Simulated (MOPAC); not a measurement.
# PM6-DH2 run of CH4BS (SMILES [BH]SC)

Aim: the electrostatic solvation energy at fixed shape (COSMO, benzene) of CH4BS at PM6-DH2, from 2 runs. 

The results are computed with MOPAC 23.2.5.

5 further runs of the same task are left out: 3 that didn't finish, 2 set aside as unsound or not needed.

## (1) Starting point

CH4BS: 7 atoms, total charge 0, spin state doublet. SMILES: `[BH]SC`. Geometry: relaxed at GFN2-xTB. This is one conformer, not always the lowest.

Bond lengths: B1–S2 1.700 Å, S2–C3 1.866 Å, B1–H4 1.157 Å, C3–H5 1.084 Å, C3–H6 1.084 Å, C3–H7 1.084 Å. Angles: B1–S2–C3 105.5°, S2–B1–H4 128.1°, S2–C3–H5 108.9°, S2–C3–H6 109.2°, S2–C3–H7 106.8°, H5–C3–H6 110.8°, H5–C3–H7 110.4°, H6–C3–H7 110.6°.

## (2) The charge distribution at PM6-DH2

Contents of calc.mop:

```
pm6-dh2 super 1scf uhf doublet density aux(precision=6) threads=1
job CH4BS

B
S 1 r2
C 2 r3 1 a3
H 1 r4 2 a4 3 d4
H 3 r5 2 a5 1 d5
H 3 r6 5 a6 2 d6
H 3 r7 6 a7 5 d7

r2 1.699722
r3 1.865615
a3 105.520150
r4 1.156777
a4 128.139040
d4 179.944650
r5 1.084397
a5 108.883290
d5 -67.105730
r6 1.083789
a6 110.843760
d6 -120.142790
r7 1.083950
a7 110.629470
d7 122.770300
```

Launch:

```console
$ mopac calc.mop
```

calc.out:

```text
MOPAC v23.2.5
PM6-DH2 CALCULATION RESULTS
[...]
           Empirical Formula: C H4 B S  =     7 atoms
      MOLECULAR POINT GROUP   :   C1
[...]
     SCF FIELD WAS ACHIEVED
[...]
          FINAL HEAT OF FORMATION =         37.11991 KCAL/MOL =     155.30972 KJ/MOL
          COSMO AREA              =        100.54 SQUARE ANGSTROMS
          COSMO VOLUME            =         85.12 CUBIC ANGSTROMS
          IONIZATION POTENTIAL    =          8.153096 EV
          ALPHA SOMO LUMO (EV)    =         -8.153 -0.093
          BETA  SOMO LUMO (EV)    =         -9.315 -0.424
          NO. OF ALPHA ELECTRONS  =          9
          NO. OF BETA  ELECTRONS  =          8
          MOLECULAR WEIGHT        =         58.9126         POINT GROUP:  C1
[...]
                             CARTESIAN COORDINATES
   1    B        0.000000000     0.000000000     0.000000000
   2    S        1.699722000     0.000000000     0.000000000
   3    C        2.198918136     1.797587980     0.000000000
   4    H       -0.714393006    -0.909821350    -0.000878924
   5    H        1.908220669     2.242552882    -0.945207952
   6    H        1.715292845     2.301814111     0.828529531
   7    H        3.276579824     1.823621267     0.113644872
           Empirical Formula: C H4 B S  =     7 atoms
      MOLECULAR POINT GROUP   :   C1
[...]
              NET ATOMIC CHARGES AND DIPOLE CONTRIBUTIONS
  ATOM NO.   TYPE          CHARGE      No. of ELECS.   s-Pop       p-Pop       d-Pop
    1          B           0.010436        2.9896     1.31667     1.67289
    2          S          -0.128061        6.1281     1.90312     3.96860     0.25634
    3          C          -0.449213        4.4492     1.10564     3.34357
    4          H           0.071598        0.9284     0.92840
    5          H           0.162690        0.8373     0.83731
    6          H           0.162347        0.8377     0.83765
    7          H           0.170204        0.8298     0.82980
 DIPOLE           X         Y         Z       TOTAL
 POINT-CHG.    -0.528     0.847     0.000     0.998
 HYBRID         0.173     0.361    -0.001     0.401
 SUM           -0.355     1.208    -0.000     1.259
[...]
                    (S**2)  =    0.784200
[...]
 * JOB ENDED NORMALLY *
[...]
```

It took 0.04 s on 1 thread of Arm Neoverse N1, shared host.

Atomic charges (e):

```csv
atom,program's own
B1,+0.010
S2,-0.128
C3,-0.449
H4,+0.072
H5,+0.163
H6,+0.162
H7,+0.170
```

## (3) The charge distribution at PM6-DH2 (COSMO benzene)

Contents of run.mop:

```
PM6-DH2 UHF DENSITY EPS=2.27 SUPER 1SCF AUX(PRECISION=9) THREADS=1
CH4BS

B
S 1 r2
C 2 r3 1 a3
H 1 r4 2 a4 3 d4
H 3 r5 2 a5 1 d5
H 3 r6 5 a6 2 d6
H 3 r7 6 a7 5 d7

r2 1.699722
r3 1.865615
a3 105.520150
r4 1.156777
a4 128.139040
d4 179.944650
r5 1.084397
a5 108.883290
d5 -67.105730
r6 1.083789
a6 110.843760
d6 -120.142790
r7 1.083950
a7 110.629470
d7 122.770300
```

Launch:

```console
$ mopac run.mop
```

run.out:

```text
MOPAC v23.2.5
PM6-DH2 CALCULATION RESULTS
[...]
           Empirical Formula: C H4 B S  =     7 atoms
      MOLECULAR POINT GROUP   :   C1
[...]
     SCF FIELD WAS ACHIEVED
[...]
          FINAL HEAT OF FORMATION =         35.81994 KCAL/MOL =     149.87064 KJ/MOL
          VAN DER WAALS AREA      =        100.54 SQUARE ANGSTROMS
          DIELECTRIC ENERGY       =         -0.06861 EV
          COSMO AREA              =        100.54 SQUARE ANGSTROMS
          COSMO VOLUME            =         85.12 CUBIC ANGSTROMS
          IONIZATION POTENTIAL    =          8.247205 EV
          ALPHA SOMO LUMO (EV)    =         -8.247 -0.054
          BETA  SOMO LUMO (EV)    =         -9.239 -0.438
          NO. OF ALPHA ELECTRONS  =          9
          NO. OF BETA  ELECTRONS  =          8
          MOLECULAR WEIGHT        =         58.9126         POINT GROUP:  C1
[...]
                             CARTESIAN COORDINATES
   1    B        0.000000000     0.000000000     0.000000000
   2    S        1.699722000     0.000000000     0.000000000
   3    C        2.198918136     1.797587980     0.000000000
   4    H       -0.714393006    -0.909821350    -0.000878924
   5    H        1.908220669     2.242552882    -0.945207952
   6    H        1.715292845     2.301814111     0.828529531
   7    H        3.276579824     1.823621267     0.113644872
           Empirical Formula: C H4 B S  =     7 atoms
      MOLECULAR POINT GROUP   :   C1
[...]
              NET ATOMIC CHARGES AND DIPOLE CONTRIBUTIONS
  ATOM NO.   TYPE          CHARGE      No. of ELECS.   s-Pop       p-Pop       d-Pop
    1          B           0.097372        2.9026     1.30033     1.60230
    2          S          -0.234294        6.2343     1.90491     3.99744     0.33195
    3          C          -0.429898        4.4299     1.10503     3.32487
    4          H           0.074453        0.9255     0.92555
    5          H           0.161473        0.8385     0.83853
    6          H           0.161570        0.8384     0.83843
    7          H           0.169323        0.8307     0.83068
 DIPOLE           X         Y         Z       TOTAL
 POINT-CHG.    -1.233     0.972     0.002     1.570
 HYBRID         0.117     0.459     0.000     0.473
 SUM           -1.116     1.430     0.002     1.814
[...]
                    (S**2)  =    0.787112
[...]
 * JOB ENDED NORMALLY *
[...]
```

Wall time 0.06 s (1 thread of Arm Neoverse N1, shared host).

Atomic charges (e):

```csv
atom,program's own
B1,+0.097
S2,-0.234
C3,-0.430
H4,+0.074
H5,+0.161
H6,+0.162
H7,+0.169
```

## (4) Summary of results

At PM6-DH2:

| quantity | value |
| --- | --- |
| gas phase: dipole moment | 1.26 D |
| gas phase: HOMO energy (over α and β) | -8.15 eV |
| gas phase: LUMO energy (over α and β) | -0.42 eV |
| gas phase: heat of formation | 37.1 kcal/mol |
| gas phase: ⟨S²⟩ | 0.784 |
| COSMO, benzene: dipole moment | 1.81 D |
| COSMO, benzene: HOMO energy (over α and β) | -8.25 eV |
| COSMO, benzene: LUMO energy (over α and β) | -0.44 eV |
| COSMO, benzene: heat of formation | 35.8 kcal/mol |
| COSMO, benzene: ⟨S²⟩ | 0.787 |
| energy change from gas to solvent at fixed shape | -0.056 eV |

The solvent model (COSMO, benzene) lowers the energy by 0.06 eV (−5.4 kJ/mol) at the same shape. It holds the electrostatic part alone, without cavity or dispersion terms.
